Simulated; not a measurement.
Consider the atomization: `ClCC(Cl)(Cl)Cl` → 2 C• + 4 Cl• + 2 H•.

Program: an electronic-structure code. Geometries: PBE0-D4/def2-TZVP. ΔE: electronic, gas phase. CBS: MP2 limit from def2 TZ/QZ plus the TZ coupled-cluster correction, frozen cores. This one scheme is used for every species, atoms too. Functionals use def2-TZVPP. B3LYP here is the variant with VWN-RPA as its local correlation; programs differ in this. HSE06 is defined as in plane-wave codes. Open shells (•) are unrestricted, without spin–orbit coupling. Spin–orbit coupling would lower the free atoms: a little for C, Cl.

`ClCC(Cl)(Cl)Cl`:

```xyz
8

Cl    1.450    0.691   -1.459
C     0.246   -0.342   -0.692
C    -0.280    0.218    0.621
Cl    1.018    0.392    1.804
Cl   -1.466   -0.963    1.221
Cl   -1.078    1.772    0.375
H    -0.593   -0.458   -1.376
H     0.702   -1.310   -0.493
```

```json
{"level": "LDA (SPW92)", "ΔE (kJ/mol)": "3112.4", "difference from CCSD(T)/CBS": "525.8"}
{"level": "BLYP-D4", "ΔE (kJ/mol)": "2556.5", "difference from CCSD(T)/CBS": "-30.1"}
{"level": "r2SCAN-D4", "ΔE (kJ/mol)": "2610.8", "difference from CCSD(T)/CBS": "24.2"}
{"level": "B3LYP-D4", "ΔE (kJ/mol)": "2546.0", "difference from CCSD(T)/CBS": "-40.6"}
{"level": "HSE06-D4", "ΔE (kJ/mol)": "2635.8", "difference from CCSD(T)/CBS": "49.2"}
{"level": "ωB97M-V", "ΔE (kJ/mol)": "2606.1", "difference from CCSD(T)/CBS": "19.5"}
{"level": "PBE0", "ΔE (kJ/mol)": "2606.5", "difference from CCSD(T)/CBS": "19.9"}
{"level": "r2SCANh", "ΔE (kJ/mol)": "2578.3", "difference from CCSD(T)/CBS": "-8.3"}
{"level": "r2SCAN0", "ΔE (kJ/mol)": "2542.5", "difference from CCSD(T)/CBS": "-44.1"}
{"level": "BHLYP", "ΔE (kJ/mol)": "2400.3", "difference from CCSD(T)/CBS": "-186.3"}
{"level": "LC-ωPBE", "ΔE (kJ/mol)": "2561.0", "difference from CCSD(T)/CBS": "-25.6"}
{"level": "MP2/def2-SVP", "ΔE (kJ/mol)": "2483.6", "difference from CCSD(T)/CBS": "-103.0"}
{"level": "CCSD/def2-SVP", "ΔE (kJ/mol)": "2351.2", "difference from CCSD(T)/CBS": "-235.4"}
{"level": "SCS-MP2/def2-TZVPP", "ΔE (kJ/mol)": "2536.4", "difference from CCSD(T)/CBS": "-50.2"}
{"level": "HF/def2-QZVPP", "ΔE (kJ/mol)": "1731.6", "difference from CCSD(T)/CBS": "-855.0"}
{"level": "HF/CBS(def2)", "ΔE (kJ/mol)": "1731.9", "difference from CCSD(T)/CBS": "-854.7"}
{"level": "CCSD(T)/CBS", "ΔE (kJ/mol)": "2586.6", "difference from CCSD(T)/CBS": "0"}
```

Largest T1 diagnostic among the species: 0.010.

At CCSD(T), def2-SVP lies −185.7 kJ/mol from the extrapolated value and def2-TZVPP −94.0 kJ/mol: correlation converges slowly with the basis, and small sets miss more of it in the bonded molecule than in its fragments. From BLYP to BHLYP (50 % exact exchange), in def2-TZVPP and without D4, ΔE moves by −86.1 kJ/mol: exact exchange takes away binding that semilocal exchange gives to molecules. The D4 term adds +51.8 kJ/mol with B3LYP and +26.8 kJ/mol with PBE0; it sums over pairs of atoms, weighted by their polarisabilities, and B3LYP, whose exchange is more repulsive, gets the larger term.

For atomizations the MP2-based limit and the directly extrapolated one differ by several kJ/mol either way, and by 10 to 25 for some Ge, Se and Sn compounds, so smaller differences from it don't rank the levels.

Wall-clock times of runs on species here (8 atoms): BLYP-D4/def2-TZVPP single point, 2.7 s; PBE0-D4/def2-TZVPP single point, 5 s; r2SCAN-D4/def2-TZVPP single point, 7.5 s; wB97M-V/def2-TZVPP single point, 17 s; PBE0-D4/def2-TZVP relaxation, 43 s; CCSD(T)/def2-TZVPP single point, 4 min. They ran on 4 threads of Arm Neoverse V1. The hosts were shared, and the program was a development build.
